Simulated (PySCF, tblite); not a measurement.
# C4H8O: changes of charge, part 2 of 2

tblite 0.8.0 and PySCF 2.14.0. Atoms count from 0. The steps go on from the part before.

### Step 11. Harmonic vibrations (C₄H₈O+ (doublet), CC[C@H]1C[O+]1): PBE0-D3(BJ)/def2-SVP

What the job is given:

```
{"job": {"xc": "PBE0", "basis": "def2-SVP", "d3": "d3bj", "grid": 2, "kind": "hessian"}, "charge": 1, "multiplicity": 2}
C      1.885492     0.088625    -0.033802
C      0.451484     0.595606    -0.319060
C     -0.537620    -0.216818     0.385549
C     -2.164670    -0.479463     0.001293
O     -1.105993    -1.278485    -0.261329
H      2.592376     0.756955    -0.542885
H      2.116031     0.097629     1.040810
H      2.019137    -0.929944    -0.423981
H      0.242274     0.595347    -1.398718
H      0.364024     1.627238     0.071923
H     -0.556390    -0.250908     1.488226
H     -2.705269    -0.091565    -0.871212
H     -2.657278    -0.536490     0.983884
```

Log:

```text
coarse grid: 10392 points
cycle   1  E = -231.5113433277  dE =  8.845e-01  |g| = 4.048e-01  |ddm| = 2.459e+00
cycle   2  E = -231.4149330473  dE =  9.641e-02  |g| = 6.459e-01  |ddm| = 9.136e-01
cycle   3  E = -231.5864669407  dE = -1.715e-01  |g| = 6.874e-02  |ddm| = 5.171e-01
cycle   4  E = -231.5879372789  dE = -1.470e-03  |g| = 3.821e-02  |ddm| = 8.689e-02
cycle   5  E = -231.5885774868  dE = -6.402e-04  |g| = 6.817e-03  |ddm| = 3.824e-02
cycle   6  E = -231.5886085179  dE = -3.103e-05  |g| = 3.432e-03  |ddm| = 9.788e-03
cycle   7  E = -231.5886171389  dE = -8.621e-06  |g| = 1.477e-03  |ddm| = 4.815e-03
final grid: 99016 points
cycle   8  E = -231.6279853893  dE = -1.254e-05  |g| = 7.813e-03  |ddm| = 1.558e-02
cycle   9  E = -231.6279358409  dE =  4.955e-05  |g| = 1.405e-02  |ddm| = 1.566e-02
cycle  10  E = -231.6280118662  dE = -7.603e-05  |g| = 9.486e-04  |ddm| = 9.738e-03
cycle  11  E = -231.6280123920  dE = -5.258e-07  |g| = 3.532e-04  |ddm| = 1.006e-03
cycle  12  E = -231.6280125304  dE = -1.385e-07  |g| = 2.161e-04  |ddm| = 7.230e-04
cycle  13  E = -231.6280125901  dE = -5.971e-08  |g| = 9.613e-05  |ddm| = 5.352e-04
cycle  14  E = -231.6280126047  dE = -1.459e-08  |g| = 1.919e-05  |ddm| = 3.290e-04
cycle  15  E = -231.6280126058  dE = -1.067e-09  |g| = 6.727e-06  |ddm| = 9.364e-05
cycle  16  E = -231.6280126059  dE = -7.032e-11  |g| = 5.136e-06  |ddm| = 2.234e-05
converged SCF energy = -231.6280126059

mode    cm-1
  1      48.0
  2     176.8
  3     220.5
  4     328.2
  5     446.0
  6     488.2
  7     639.3
  8     799.5
  9     847.0
 10     940.6
 11     972.4
 12     982.3
 13    1021.7
 14    1072.8
 15    1160.9
 16    1183.4
 17    1228.2
 18    1272.0
 19    1299.1
 20    1370.8
 21    1411.7
 22    1438.1
 23    1457.0
 24    1469.5
 25    1504.4
 26    3041.2
 27    3078.2
 28    3099.3
 29    3128.6
 30    3153.3
 31    3190.2
 32    3196.9
 33    3262.6
ZPE 292.659  H(298)-E 311.605  G(298)-E 214.596 kJ/mol  S 325.37 J/(mol K)
```

Run time: 5.9 min. Hardware: 1 thread of Arm Neoverse V1, shared host; peak memory 1.8 GiB.

Zero-point energy 292.66 kJ/mol (xTB gave 280.21).

### Step 12. Single point (C4H8O): wB97X-D3(BJ)/ma-def2-TZVP

Geometry: PBE0-D3(BJ)/def2-SVP, that of another charge or spin state.

The job, as its differences from that of step 11:

```diff
@@ -1,2 +1,2 @@
-{"job": {"xc": "PBE0", "basis": "def2-SVP", "d3": "d3bj", "grid": 2, "kind": "hessian"}, "charge": 1, "multiplicity": 2}
+{"job": {"kind": "sp", "xc": "wB97X", "basis": "ma-def2-TZVP", "d3": "d3bj", "grid": 2}, "charge": 0, "multiplicity": 1}
 C      1.885492     0.088625    -0.033802
```

Log:

```text
coarse grid: 10392 points
cycle   1  E = -232.5136465249  dE =  8.057e-01  |g| = 5.762e-01  |ddm| = 2.503e+00
cycle   2  E = -232.5160584983  dE = -2.412e-03  |g| = 6.225e-01  |ddm| = 8.321e-01
cycle   3  E = -232.5790864957  dE = -6.303e-02  |g| = 4.569e-02  |ddm| = 4.203e-01
cycle   4  E = -232.5795114083  dE = -4.249e-04  |g| = 1.661e-02  |ddm| = 6.767e-02
cycle   5  E = -232.5795770933  dE = -6.569e-05  |g| = 4.992e-03  |ddm| = 2.296e-02
cycle   6  E = -232.5795837005  dE = -6.607e-06  |g| = 8.752e-04  |ddm| = 1.088e-02
final grid: 99016 points
cycle   7  E = -232.5691152292  dE = -4.581e-05  |g| = 4.589e-03  |ddm| = 5.060e-02
cycle   8  E = -232.5691156897  dE = -4.605e-07  |g| = 4.494e-03  |ddm| = 6.100e-03
cycle   9  E = -232.5691190517  dE = -3.362e-06  |g| = 4.727e-04  |ddm| = 2.681e-03
cycle  10  E = -232.5691190946  dE = -4.285e-08  |g| = 1.885e-04  |ddm| = 6.939e-04
cycle  11  E = -232.5691191040  dE = -9.416e-09  |g| = 2.562e-05  |ddm| = 3.314e-04
converged SCF energy = -232.5691191040
```

Run time: 9.9 s. Hardware: 1 thread of Arm Neoverse V1, shared host; peak memory 0.72 GiB.

### Step 13. Single point (C4H8O+ (doublet), CC[C@H]1C[O+]1): wB97X-D3(BJ)/ma-def2-TZVP

Geometry: PBE0-D3(BJ)/def2-SVP.

The job, as its differences from that of step 12:

```diff
@@ -1,2 +1,2 @@
-{"job": {"kind": "sp", "xc": "wB97X", "basis": "ma-def2-TZVP", "d3": "d3bj", "grid": 2}, "charge": 0, "multiplicity": 1}
+{"job": {"kind": "sp", "xc": "wB97X", "basis": "ma-def2-TZVP", "d3": "d3bj", "grid": 2}, "charge": 1, "multiplicity": 2}
 C      1.885492     0.088625    -0.033802
```

Log:

```text
final grid: 99016 points
cycle   1  E = -232.2277712166  dE = -3.004e-02  |g| = 2.297e-01  |ddm| = 5.338e-01
cycle   2  E = -232.2331197125  dE = -5.348e-03  |g| = 2.081e-01  |ddm| = 2.488e-01
cycle   3  E = -232.2481985952  dE = -1.508e-02  |g| = 3.526e-02  |ddm| = 1.217e-01
cycle   4  E = -232.2486748968  dE = -4.763e-04  |g| = 5.165e-03  |ddm| = 2.053e-02
cycle   5  E = -232.2487180781  dE = -4.318e-05  |g| = 2.901e-03  |ddm| = 1.399e-02
cycle   6  E = -232.2487298316  dE = -1.175e-05  |g| = 1.069e-03  |ddm| = 5.433e-03
cycle   7  E = -232.2487332118  dE = -3.380e-06  |g| = 4.484e-04  |ddm| = 2.735e-03
cycle   8  E = -232.2487337824  dE = -5.706e-07  |g| = 1.919e-04  |ddm| = 1.339e-03
cycle   9  E = -232.2487338716  dE = -8.921e-08  |g| = 1.142e-04  |ddm| = 4.548e-04
cycle  10  E = -232.2487339033  dE = -3.174e-08  |g| = 6.885e-05  |ddm| = 2.105e-04
cycle  11  E = -232.2487339285  dE = -2.521e-08  |g| = 3.492e-05  |ddm| = 2.716e-04
cycle  12  E = -232.2487339360  dE = -7.454e-09  |g| = 1.961e-05  |ddm| = 1.515e-04
converged SCF energy = -232.2487339360
```

It took 28 s on 1 thread of Arm Neoverse V1, shared host; peak memory 0.81 GiB.

### Step 14. Single point (C4H8O): wB97X-D3(BJ)/ma-def2-TZVP in dimethylsulfoxide

Geometry: PBE0-D3(BJ)/def2-SVP.

What the job is given:

```
{"job": {"kind": "sp", "xc": "wB97X", "basis": "ma-def2-TZVP", "d3": "d3bj", "grid": 2, "solvent": "dimethylsulfoxide"}, "charge": 0, "multiplicity": 1}
C      1.569912     0.611176     0.133182
C      0.468452     0.047778    -0.752000
C     -0.542061    -0.753991     0.020737
C     -1.778738    -0.160063     0.531613
O     -1.783211    -0.998225    -0.603306
H      2.310985     1.169376    -0.457470
H      1.162097     1.296602     0.892605
H      2.107845    -0.189009     0.666074
H      0.901809    -0.598038    -1.534581
H     -0.063996     0.855475    -1.279823
H     -0.134375    -1.618878     0.567155
H     -1.979996     0.902735     0.340393
H     -2.255432    -0.568984     1.431976
```

Log:

```text
final grid: 99016 points
cycle   1  E = -232.6206459409  dE = -7.248e-04  |g| = 2.487e-02  |ddm| = 2.059e-01
cycle   2  E = -232.6206777802  dE = -3.184e-05  |g| = 2.782e-02  |ddm| = 6.523e-02
cycle   3  E = -232.6208035183  dE = -1.257e-04  |g| = 2.523e-03  |ddm| = 1.644e-02
cycle   4  E = -232.6208088675  dE = -5.349e-06  |g| = 6.670e-04  |ddm| = 1.876e-02
cycle   5  E = -232.6208091163  dE = -2.488e-07  |g| = 2.467e-04  |ddm| = 2.772e-03
cycle   6  E = -232.6208091399  dE = -2.358e-08  |g| = 5.207e-05  |ddm| = 4.075e-04
cycle   7  E = -232.6208091420  dE = -2.064e-09  |g| = 1.396e-05  |ddm| = 3.057e-04
converged SCF energy = -232.6208091420
```

Run time: 10 s. Hardware: 1 thread of Arm Neoverse V1, shared host; peak memory 0.81 GiB.

### Step 15. Single point (C₄H₈O+ (doublet), CC[C@H]1C[O+]1): wB97X-D3(BJ)/ma-def2-TZVP in dimethylsulfoxide

Geometry: PBE0-D3(BJ)/def2-SVP.

What the job is given:

```
{"job": {"kind": "sp", "xc": "wB97X", "basis": "ma-def2-TZVP", "d3": "d3bj", "grid": 2, "solvent": "dimethylsulfoxide"}, "charge": 1, "multiplicity": 2}
C      1.885492     0.088625    -0.033802
C      0.451484     0.595606    -0.319060
C     -0.537620    -0.216818     0.385549
C     -2.164670    -0.479463     0.001293
O     -1.105993    -1.278485    -0.261329
H      2.592376     0.756955    -0.542885
H      2.116031     0.097629     1.040810
H      2.019137    -0.929944    -0.423981
H      0.242274     0.595347    -1.398718
H      0.364024     1.627238     0.071923
H     -0.556390    -0.250908     1.488226
H     -2.705269    -0.091565    -0.871212
H     -2.657278    -0.536490     0.983884
```

Log:

```text
final grid: 99016 points
cycle   1  E = -232.3442973487  dE = -1.374e-03  |g| = 1.723e-02  |ddm| = 1.719e-01
cycle   2  E = -232.3444186666  dE = -1.213e-04  |g| = 1.681e-02  |ddm| = 5.287e-02
cycle   3  E = -232.3445221774  dE = -1.035e-04  |g| = 3.183e-03  |ddm| = 1.088e-02
cycle   4  E = -232.3445377657  dE = -1.559e-05  |g| = 1.476e-03  |ddm| = 1.163e-02
cycle   5  E = -232.3445410943  dE = -3.329e-06  |g| = 5.382e-04  |ddm| = 3.557e-03
cycle   6  E = -232.3445419981  dE = -9.038e-07  |g| = 2.839e-04  |ddm| = 1.426e-03
cycle   7  E = -232.3445422483  dE = -2.502e-07  |g| = 1.360e-04  |ddm| = 9.257e-04
cycle   8  E = -232.3445423032  dE = -5.494e-08  |g| = 7.608e-05  |ddm| = 3.459e-04
cycle   9  E = -232.3445423303  dE = -2.705e-08  |g| = 4.232e-05  |ddm| = 2.743e-04
cycle  10  E = -232.3445423399  dE = -9.559e-09  |g| = 2.342e-05  |ddm| = 1.653e-04
converged SCF energy = -232.3445423399
```

It took 20 s on 1 thread of Arm Neoverse V1, shared host; peak memory 0.81 GiB.

### Step 16. Changes of charge: wB97X-D3(BJ)/ma-def2-TZVP

This step combines the energies above: geometries from PBE0-D3(BJ)/def2-SVP, zero-point and thermal terms from PBE0-D3(BJ)/def2-SVP.

What the job is given:

```
{"job": {"kind": "rx", "dirs": [1], "geom": {"xc": "PBE0", "basis": "def2-SVP", "d3": "d3bj", "grid": 1}, "hess": 1, "level": {"xc": "wB97X", "basis": "ma-def2-TZVP", "d3": "d3bj", "solvents": ["dimethylsulfoxide"]}}, "charge": 0, "multiplicity": 1}
C      1.569912     0.611176     0.133182
C      0.468452     0.047778    -0.752000
C     -0.542061    -0.753991     0.020737
C     -1.778738    -0.160063     0.531613
O     -1.783211    -0.998225    -0.603306
H      2.310985     1.169376    -0.457470
H      1.162097     1.296602     0.892605
H      2.107845    -0.189009     0.666074
H      0.901809    -0.598038    -1.534581
H     -0.063996     0.855475    -1.279823
H     -0.134375    -1.618878     0.567155
H     -1.979996     0.902735     0.340393
H     -2.255432    -0.568984     1.431976
```

Output (the driver's rows laid out field by field):

```text
ionisation and electron attachment, wB97X-D3(BJ)/ma-def2-TZVP // PBE0-D3(BJ)/def2-SVP

row 1
  change                  oxidation
  charge                  1
  multiplicity            2
  vertical_ev             10.2881
  vertical_s2             0.755
  formula                 C4H8O
  smiles                  CC[C@H]1C[O+]1
  kept                    yes
  pieces                  1
  point_group             C1
  adiabatic_electronic_ev 9.9603
  adiabatic_ev            9.8737
  free_energy_ev          9.8422
  s2                      0.754
  bonds_moved             2 3 1.464 1.692; 3 4 1.411 1.352; 2 4 1.411 1.367; 1 2 1.504 1.461
  spin_on                 3 C 0.375; 4 O 0.298; 2 C 0.248
  charge_moved            4 O 0.258; 2 C 0.151; 3 C 0.141; 11 H 0.092
  vertical_back_ev        8.7181
  relaxation_parent_ev    1.2422
  relaxation_ion_ev       0.3278
  reorganisation_ev       1.57
  solution                solvent dimethylsulfoxide, absolute_potential_v 7.3995, solvation_parent_kj -15.86, solvation_ion_kj -251.54
```

Run time: 14 min. Hardware: 1 thread of Arm Neoverse V1, shared host; peak memory 0.81 GiB.

Energy taken up on oxidation, or given off on reduction (eV; adiabatic with zero-point energy):

| change | product | vertical | adiabatic | free energy | reorganisation | ⟨S²⟩ |
| --- | --- | --- | --- | --- | --- | --- |
| oxidation (multiplicity 2) | CC[C@H]1C[O+]1 | 10.29 | 9.87 | 9.84 | 1.57 | 0.75 |

On oxidation to multiplicity 2 charge changes most on O4 (+0.26 e), C2 (+0.15 e), C3 (+0.14 e); the spin sits on C3 (0.38), O4 (0.30), C2 (0.25); the bond C2–C3 goes from 1.464 to 1.692 Å; the absolute potential is 7.40 V in dimethylsulfoxide.

### Step 17. Summary of results

The summary covers parts 1 to 2.

```
                                     quantity                                 value
    strongest single infrared mode (GFN2-xTB)                  3037 cm⁻¹, 83 km/mol
                 zero-point energy (GFN2-xTB)                         70.6 kcal/mol
                                  point group                                    C1
         rotational constants (main isotopes)                 13.45, 3.14, 2.87 GHz
        surface potential, least and greatest                    -1.53 V and 0.87 V
ionisation energy (wB97X-D3(BJ)/ma-def2-TZVP)  vertical 10.29 eV, adiabatic 9.87 eV
```

What this shows: All 33 modes are real, so the xTB geometry is a minimum. GFN2-xTB is a fitted tight-binding method: band positions and strengths are rough. Its intensities can rank the bands wrongly. The optimisation took 3 steps and gained 0.038 eV; among the close pairs (by a distance rule), C3–H11 changed most, from 1.084 to 1.098 Å (PBE0/def2-SVP). At wB97X-D3(BJ)/ma-def2-TZVP, relaxation with the zero-point term after oxidation moves the energy taken up from 10.29 eV (vertical) to 9.87 eV (adiabatic, with zero-point energy).
